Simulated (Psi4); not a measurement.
Pair of molecules, SMILES F with SMILES F (the first has 2 atoms); geometry from B3LYP-D3(BJ)/def2-TZVP, rigid monomers moved along the line of their centres of mass till H2···F3 is 1.63 Å.
(charge 0, multiplicity 1):
```csv
atom,x (Å),y (Å),z (Å)
F,-0.0844,0.7166,-0.1492
H,-0.0478,0.5509,0.7670
F,0.3239,-0.0117,2.2459
H,0.9988,-0.6485,2.2432
```

These are SAPT0/jun-cc-pV(D+d)Z (Psi4) values and carry that method's errors.

Problem. Which attractive term is largest, and how does the interaction split up?

Solution. electrostatics -10.29, exchange 11.93, induction -3.99, dispersion -1.43, total -3.78 kcal/mol; the largest attraction is electrostatics.
